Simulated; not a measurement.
# HfO2 (P2₁/c, No. 14): smallest direct gap on the k points sampled by level of theory

No measured value is used here.

| level (code) | value (eV) | cell (Å³/atom) |
|---|---|---|
| LDA+SOC | 4.04 | 11.53 |
| PBE+SOC | 4.23 | 11.53 |
| PBEsol | 4.05 | 11.42 |
| r²SCAN | ? | 11.53 |
| B3LYP (VWN-RPA form) | 6.17 | 11.53 |
| dielectric-dependent PBEsol hybrid | 5.91 | 11.74 |
| HSE06 | ? | 11.56 |
| PBE0 | 6.62 | 11.53 |
| r²SCAN0 | 6.98 | 11.53 |

Question: What belongs in the gaps?

Answer: 
- r²SCAN, value (eV): 4.67
- HSE06, value (eV): 5.81

At these levels the smallest gap is indirect and lower: LDA+SOC 3.96, PBE+SOC 4.15, PBEsol 3.97, r²SCAN 4.59, B3LYP (VWN-RPA form) 6.08, dielectric-dependent PBEsol hybrid 5.85, HSE06 5.72, PBE0 6.53, r²SCAN0 6.89 eV. Computed values are for a static lattice. Levels without +SOC have no spin–orbit coupling; where heavier elements are present it shifts gaps, mostly down, and can invert bands.  The dielectric-dependent PBEsol hybrid took an exact-exchange fraction of 0.204 (1/ε∞ as computed). This monoclinic phase is the stable one of HfO2 at ambient conditions. Values are at a fixed published cell, not relaxed at this level (the dielectric-dependent PBEsol hybrid at another published cell of the same phase than the rest); PBEsol at the level's own relaxed cell; r²SCAN at the level's own relaxed cell; HSE06 at the level's own equilibrium cell. Cutoffs and k meshes differ between the levels. The program's density-functional and Hartree–Fock values are scalar-relativistic unless marked +SOC, with PAW data made under PBE.
